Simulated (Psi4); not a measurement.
**[OF2]+ (SMILES F[O+]F): UPBE/def2-TZVPD (sweep point 5)**

Aim: the vertical electron affinity of [OF2]+ at UPBE/def2-TZVPD (sweep point 5), from 2 runs. 

Program for the calculation: Psi4 1.11.

4 further runs of the same task are left out: 4 set aside as unsound or not needed.

## 1. Starting point

[OF2]+: 3 atoms, total charge +1, spin state doublet. SMILES: `F[O+]F`. The coordinates come from a GFN2-xTB relaxation.

Bond lengths: F1–O2 1.287 Å, O2–F3 1.287 Å. Angles: F1–O2–F3 110.7°.

## 2. A single-point energy at UPBE/def2-TZVPD (sweep point 5)

f2o.dat

```
memory 1600 mb

molecule {
  1 2
  F      1.75427056    -0.56572731     0.90506543
  O      0.00113384     0.91636599     0.10096807
  F     -1.75540439    -0.35061979    -1.00605239
  units au
  symmetry c1
}

set globals {
  reference            uks
  puream               true
  scf_type             pk
  dft_radial_points    75
  dft_spherical_points 302
  maxiter              150
}

E = energy("pbe/def2-TZVPD")
```

Started as:

```bash
psi4 -i f2o.dat -o f2o.out -n 1
```

f2o.out:

```text
[...]
  Running in c1 symmetry.
[...]
  Nuclear repulsion =   79.441141833396102
[...]
  Multiplicity = 2
[...]
  Nalpha       = 13
  Nbeta        = 12
[...]
    Number of basis functions: 120
[...]
   @UKS iter   1:  -274.02976708198287    5.05333e-01   3.35577e-03 ADIIS/DIIS
[...]
   @UKS iter   9:  -274.08496891736661   -1.45564e-08   2.93700e-07 DIIS
[...]
   @S^2 Observed:                7.514751187E-01
[...]
    Orbital Energies [Eh]
    ---------------------
    Alpha Occupied:
       1A    -24.762214     2A    -24.762192     3A    -19.439090
       4A     -1.739000     5A     -1.578945     6A     -1.245986
       7A     -1.008903     8A     -0.948631     9A     -0.941745
      10A     -0.809156    11A     -0.775262    12A     -0.767726
      13A     -0.688767
    Alpha Virtual:
      14A     -0.476778    15A     -0.414861    16A     -0.193430
      17A     -0.135418    18A     -0.130065    19A     -0.129370
      20A     -0.063725    21A     -0.059576    22A     -0.052891
      23A     -0.045802    24A     -0.043462    25A      0.025026
[...]
  @UKS Final Energy:  -274.08496891736661
   => Energetics <=
    Nuclear Repulsion Energy =             79.4411418333961024
    One-Electron Energy =                -528.5574966251940623
    Two-Electron Energy =                 203.7060767455216137
    DFT Exchange-Correlation Energy =     -28.6746908710902488
    Empirical Dispersion Energy =           0.0000000000000000
    VV10 Nonlocal Energy =                  0.0000000000000000
    Total Energy =                       -274.0849689173666093
[...]
 Multipole Moments:
 ------------------------------------------------------------------------------------
     Multipole            Electronic (a.u.)      Nuclear  (a.u.)        Total (a.u.)
 ------------------------------------------------------------------------------------
 L = 1.  Multiply by 2.5417464519 to convert [e a0] to [Debye]
 Dipole X            :         -0.0138199            0.0222006            0.0083808
 Dipole Y            :         -0.2544936            0.4108900            0.1563963
 Dipole Z            :          0.0000000           -0.0000000            0.0000000
 Magnitude           :                                                    0.1566207
[...]
```

Wall time 7.8 s (1 thread of Intel Xeon Platinum 8488C (Sapphire Rapids), shared host); peak memory 0.7 GiB.

## 3. Singlet neutral OF2, same level

job.inp

```
memory 1.6 GB

molecule mol {
  0 1
  F      1.75427056    -0.56572731     0.90506543
  O      0.00113384     0.91636599     0.10096807
  F     -1.75540439    -0.35061979    -1.00605239
  units au
  symmetry c1
}

set puream true
set scf_type pk
set dft_radial_points 75
set dft_spherical_points 302

energy_value = energy('pbe/def2-TZVPD')
```

Started as:

```bash
psi4 -i job.inp -o job.out -n 1
```

job.out:

```text
[...]
  Running in c1 symmetry.
[...]
  Nuclear repulsion =   79.441141833396102
[...]
  Multiplicity = 1
[...]
  Nalpha       = 13
  Nbeta        = 13
[...]
    Number of basis functions: 120
[...]
   @RKS iter   1:  -274.49062896788206    4.44715e-02   2.80917e-03 ADIIS/DIIS
[...]
   @RKS iter   7:  -274.51984033926459   -2.51341e-08   3.77373e-07 DIIS
[...]
    Orbital Energies [Eh]
    ---------------------
    Doubly Occupied:
       1A    -24.344053     2A    -24.344026     3A    -18.945627
       4A     -1.324504     5A     -1.181584     6A     -0.836193
       7A     -0.614414     8A     -0.545454     9A     -0.521753
      10A     -0.411837    11A     -0.400947    12A     -0.381448
      13A     -0.245821
[...]
  @RKS Final Energy:  -274.51984033926459
   => Energetics <=
    Nuclear Repulsion Energy =             79.4411418333961024
    One-Electron Energy =                -538.9343707902236247
    Two-Electron Energy =                 214.1305813760528736
    DFT Exchange-Correlation Energy =     -29.1571927584899200
    Empirical Dispersion Energy =           0.0000000000000000
    VV10 Nonlocal Energy =                  0.0000000000000000
    Total Energy =                       -274.5198403392645901
[...]
 Multipole Moments:
 ------------------------------------------------------------------------------------
     Multipole            Electronic (a.u.)      Nuclear  (a.u.)        Total (a.u.)
 ------------------------------------------------------------------------------------
 L = 1.  Multiply by 2.5417464519 to convert [e a0] to [Debye]
 Dipole X            :         -0.0219949            0.0222006            0.0002057
 Dipole Y            :         -0.4061473            0.4108900            0.0047427
 Dipole Z            :          0.0000000           -0.0000000            0.0000000
 Magnitude           :                                                    0.0047472
[...]
```

Wall time 5.7 s (1 thread of Intel Xeon Platinum 8488C (Sapphire Rapids), shared host); peak memory 0.7 GiB.

## 4. What came out

At UPBE/def2-TZVPD (sweep point 5):

```
                                           quantity          value
                       doublet [OF2]+: total energy  -274.08497 Eh
 doublet [OF2]+: HOMO energy (highest over α and β)      -18.74 eV
  doublet [OF2]+: LUMO energy (lowest over α and β)      -17.04 eV
                               doublet [OF2]+: ⟨S²⟩          0.751
                  singlet neutral OF2: total energy  -274.51984 Eh
                 singlet neutral OF2: dipole moment         0.01 D
                   singlet neutral OF2: HOMO energy       -6.69 eV
                   singlet neutral OF2: LUMO energy       -1.88 eV
                 singlet neutral OF2: HOMO–LUMO gap        4.81 eV
vertical electron affinity (to the singlet neutral)      11.833 eV
```

**Reading.** At fixed nuclei the extra electron is bound by 11.83 eV (1142 kJ/mol).
